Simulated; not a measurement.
Ideal-gas functions of `[NH2][Mg][NH2]` at 600 K and 1 bar, from a frequency run at PBE0-D4/def2-TZVP.

Molar mass 56.35 g/mol, point group D2d (symmetry number 4), electronic degeneracy 1, moments of inertia 2.655, 125.867, 125.88 u Å². Harmonic wavenumbers (cm⁻¹, unscaled): 139, 140, 167, 295, 295, 531, 531, 555, 816, 1558, 1561, 3584, 3585, 3665, 3665.

Use S(trans) = R[1.5 ln M + 2.5 ln T − 1.1517]; rotational temperatures θ = 24.2544 K / I; S(rot) = R[ln(√π/σ · √(T³/θAθBθC)) + 1.5]; for each mode x = 1.438777 ν̃/T, S = R[x/(eˣ − 1) − ln(1 − e⁻ˣ)] and H = RT x/(eˣ − 1); 1 cm⁻¹ = 0.0119627 kJ/mol; R = 8.31446 J/(mol·K).

By hand: the entropy, in J/(mol·K).

Translation 173.7. Rotation: θ = 9.1354, 0.1927, 0.1927 K, giving 90.0. Vibration, mode by mode: 17.49, 17.43, 15.98, 11.36, 11.36, 6.85, 6.85, 6.53, 3.94, 0.96, 0.95, 0.01, 0.01, 0.01, 0.01, in all 99.8. Electronic 0.0. Sum 363.5 J/(mol·K).

By hand: H − E and G − E in kJ/mol, counted from the electronic energy.

Zero-point energy ½ × 21087 × 0.0119627 = 126.1; thermal vibration 29.2; translation, rotation and pV give 4 RT = 20.0. H − E = 175.3 kJ/mol, and G − E = 175.3 − 600 × 363.5/1000 = -42.8 kJ/mol.

Vibration gives 27 % of the entropy, 34.9 J/(mol·K) of it from the modes under 150 cm⁻¹: soft modes count most, and the harmonic formula is weakest for them. The sum counts one conformer and one mirror image; others add a mixing term.

Wall-clock times of runs on this molecule (7 atoms): PBE0-D4/def2-TZVP relaxation, 8 s; PBE0-D4/def2-TZVP vibrational analysis, 43 s. They ran on 2 threads (processor not recorded). The program was a development build.
